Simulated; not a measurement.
Li3Bi (Fm-3m, No. 225; structure not from a measured cell): properties by level of theory

```json
[
 {"level (code)": "LDA", "lattice constant a (Å)": "6.538", "formation enthalpy (eV/atom)": "-0.616"},
 {"level (code)": "PBE", "lattice constant a (Å)": "___", "formation enthalpy (eV/atom)": "-0.547"},
 {"level (code)": "PBEsol", "lattice constant a (Å)": "6.654", "formation enthalpy (eV/atom)": "___"},
 {"level (code)": "r²SCAN", "lattice constant a (Å)": "___", "formation enthalpy (eV/atom)": "-0.625"}
]
```

Task: Complete the blanks.

Result: 
- PBE, lattice constant a (Å): 6.724
- PBEsol, formation enthalpy (eV/atom): -0.569
- r²SCAN, lattice constant a (Å): 6.702

Caveats: the relaxation could not lower the start's symmetry, so the cell can be a saddle point above a distorted one (LDA, PBE, PBEsol, r²SCAN). The program's density-functional and Hartree–Fock values are scalar-relativistic unless marked +SOC, with PAW data made under PBE.
